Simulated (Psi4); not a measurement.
# CH3BO (B(CO)H3): MS2h/3-21G (density fitting)

Aim: the electrostatic solvation energy at fixed shape (C-PCM, dimethylsulfoxide) of CH3BO (B(CO)H3) at MS2h/3-21G (density fitting), from 2 runs. 

The calculation is run with Psi4 1.11.

2 further runs of the same task are left out: 2 set aside as unsound or not needed.

### 1 Starting point

The species is CH3BO (6 atoms), meant as a singlet with charge 0. SMILES: `[H]B([H])([H])<-[C-]#[O+]`. The coordinates come from a GFN2-xTB relaxation.

Bond lengths: B1–C2 1.474 Å, C2–O3 1.142 Å, B1–H4 1.187 Å, B1–H5 1.186 Å, B1–H6 1.187 Å. Angles: B1–C2–O3 178.9°, C2–B1–H4 105.5°, C2–B1–H5 107.4°, C2–B1–H6 105.7°, H4–B1–H5 112.6°, H4–B1–H6 112.5°, H5–B1–H6 112.6°.

### 2 A single-point energy at MS2h/3-21G (density fitting)

The input, ch3bo.dat:

```
memory 1600 mb

molecule mol {
  0 1
  B     -0.013250     0.005270    -0.516110
  C      0.011910     0.007900     0.957520
  O      0.044170    -0.008430     2.099160
  H      1.125420     0.004210    -0.852220
  H     -0.589380     0.982500    -0.862300
  H     -0.578870    -0.991440    -0.826050
  symmetry c1
}

set reference rks
set scf_type disk_df

result = energy('ms2h/3-21G')
print_variables()
```

Started as:

```bash
$ psi4 -i ch3bo.dat -o ch3bo.out -n 1
```

ch3bo.out:

```text
[...]
  Running in c1 symmetry.
[...]
  Nuclear repulsion =   57.076153612729442
[...]
  Multiplicity = 1
[...]
  Nalpha       = 11
  Nbeta        = 11
[...]
    Number of basis functions: 33
[...]
   @DF-RKS iter   1:  -139.11410683055027   -4.10068e-01   1.24146e-02 ADIIS/DIIS
[...]
   @DF-RKS iter   8:  -139.22301008548624   -2.65339e-09   1.90036e-07 DIIS
[...]
    Orbital Energies [Eh]
    ---------------------
    Doubly Occupied:
       1A    -19.110095     2A    -10.238417     3A     -6.607166
       4A     -1.225731     5A     -0.661607     6A     -0.545979
       7A     -0.494077     8A     -0.493936     9A     -0.396840
      10A     -0.331517    11A     -0.331173
[...]
  @DF-RKS Final Energy:  -139.22301008548624
   => Energetics <=
    Nuclear Repulsion Energy =             57.0761536127294420
    One-Electron Energy =                -299.9318744817509810
    Two-Electron Energy =                 121.0777382350501483
    DFT Exchange-Correlation Energy =     -17.4450274515148607
    Empirical Dispersion Energy =           0.0000000000000000
    VV10 Nonlocal Energy =                  0.0000000000000000
    Total Energy =                       -139.2230100854862371
[...]
 Multipole Moments:
 ------------------------------------------------------------------------------------
     Multipole            Electronic (a.u.)      Nuclear  (a.u.)        Total (a.u.)
 ------------------------------------------------------------------------------------
 L = 1.  Multiply by 2.5417464519 to convert [e a0] to [Debye]
 Dipole X            :          0.0620735           -0.0565855            0.0054879
 Dipole Y            :          0.0172549           -0.0100865            0.0071684
 Dipole Z            :          4.0908661           -3.5122344            0.5786318
 Magnitude           :                                                    0.5787022
[...]
```

Run time: 4.5 s. Hardware: 1 thread of Intel Xeon Platinum 8488C (Sapphire Rapids), shared host; peak memory 0.48 GiB.

### 3 The energy at MS2h/3-21G (density fitting, C-PCM dimethylsulfoxide)

The input, ch3bo.inp:

```
memory 1.6 GB

molecule {
  0 1
  B     -0.013250     0.005270    -0.516110
  C      0.011910     0.007900     0.957520
  O      0.044170    -0.008430     2.099160
  H      1.125420     0.004210    -0.852220
  H     -0.589380     0.982500    -0.862300
  H     -0.578870    -0.991440    -0.826050
  symmetry c1
}

set {
  scf_type disk_df
  pcm true
}

pcm = {
  Units = Angstrom
  Medium {
    SolverType = CPCM
    Solvent = DMSO
  }
  Cavity {
    Type = GePol
    RadiiSet = UFF
    Scaling = False
    Area = 0.4
    Mode = Implicit
  }
}

energy_value, wavefunction = energy('ms2h/3-21G', return_wfn=True)
```

Started as:

```bash
$ psi4 -i ch3bo.inp -o ch3bo.out -n 1
```

ch3bo.out:

```text
[...]
  Running in c1 symmetry.
[...]
  Nuclear repulsion =   57.076153612729449
[...]
  Multiplicity = 1
[...]
  Nalpha       = 11
  Nbeta        = 11
[...]
    Number of basis functions: 33
[...]
   @DF-RKS iter   1:  -139.12711398988731   -4.22870e-01   1.20770e-02 DIIS/ADIIS
[...]
   @DF-RKS iter   7:  -139.22752208291081   -6.73404e-08   7.06703e-07 DIIS
[...]
    Orbital Energies [Eh]
    ---------------------
    Doubly Occupied:
       1A    -19.101516     2A    -10.231776     3A     -6.606041
       4A     -1.214893     5A     -0.655124     6A     -0.538791
       7A     -0.482637     8A     -0.482491     9A     -0.397558
      10A     -0.330603    11A     -0.330385
[...]
  @DF-RKS Final Energy:  -139.22752208291081
   => Energetics <=
    Nuclear Repulsion Energy =             57.0761536127294491
    One-Electron Energy =                -299.8009755888898553
    Two-Electron Energy =                 120.9456080116341639
    DFT Exchange-Correlation Energy =     -17.4429694188892093
    Empirical Dispersion Energy =           0.0000000000000000
    VV10 Nonlocal Energy =                  0.0000000000000000
    PCM Polarization Energy =              -0.0053386994953583
    Total Energy =                       -139.2275220829108093
[...]
 Multipole Moments:
 ------------------------------------------------------------------------------------
     Multipole            Electronic (a.u.)      Nuclear  (a.u.)        Total (a.u.)
 ------------------------------------------------------------------------------------
 L = 1.  Multiply by 2.5417464519 to convert [e a0] to [Debye]
 Dipole X            :          0.0650633           -0.0565855            0.0084778
 Dipole Y            :          0.0182059           -0.0100865            0.0081194
 Dipole Z            :          4.2951916           -3.5122344            0.7829573
 Magnitude           :                                                    0.7830453
[...]
```

Wall time 4.8 s (1 thread of Intel Xeon Platinum 8488C (Sapphire Rapids), shared host); peak memory 0.48 GiB.

### 4 Summary of results

Level: MS2h/3-21G (density fitting).

```
                                            quantity          value
                             gas phase: total energy  -139.22301 Eh
                            gas phase: dipole moment         1.47 D
                              gas phase: HOMO energy       -9.01 eV
                              gas phase: LUMO energy       -1.82 eV
                            gas phase: HOMO–LUMO gap        7.19 eV
              C-PCM, dimethylsulfoxide: total energy  -139.22752 Eh
             C-PCM, dimethylsulfoxide: dipole moment         1.99 D
               C-PCM, dimethylsulfoxide: HOMO energy       -8.99 eV
               C-PCM, dimethylsulfoxide: LUMO energy       -1.56 eV
             C-PCM, dimethylsulfoxide: HOMO–LUMO gap        7.43 eV
C-PCM, dimethylsulfoxide: solvent term in the energy   -14.0 kJ/mol
    energy change from gas to solvent at fixed shape      -0.123 eV
```

**Reading.** The solvent model (C-PCM, dimethylsulfoxide) lowers the energy by 0.12 eV (−2.8 kcal/mol) at the same shape. It holds the electrostatic part alone, without cavity or dispersion terms.
